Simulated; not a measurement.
Final energies of BF in kcal/mol relative to the state "singlet", each level at its own relaxed geometry (unnamed code in def2-TZVP; correlated levels with the program's default frozen cores; open shells unrestricted; singlets unrestricted at r2SCANh, unrestricted at CAM-B3LYP, restricted at MP2, restricted at CCSD(T)). Multiplicity 5 is not shown (unconverged, doubtful, dissociated or too high). A few starts can't show that the lowest structure is among them.

The multiplicity alone is fixed; the levels may sit in different spatial states of the open shells.

CCSD(T) started from a stationary point reached with r2SCANh/def2-TZVP; MP2 started from a stationary point reached with r2SCANh/def2-TZVP, and so inherits that basin.

The structure taken as zero, at frozen-core CCSD(T)/def2-TZVP:

```xyz
2

B     -0.3381    -0.2807    -0.4602
F      0.3381     0.2807     0.4602
```
Charge 0, spin multiplicity 1.

| state | ends at CCSD(T) as | r2SCANh | CAM-B3LYP | MP2 | CCSD(T) |
|---|---|---|---|---|---|
| triplet | bonds of the start (C∞v) | 69.7 | 79.3 | 76.8 | 83.1 |
| singlet | bonds of the start (C∞v) | 0.0 | 0.0 | 0.0 | 0.0 |
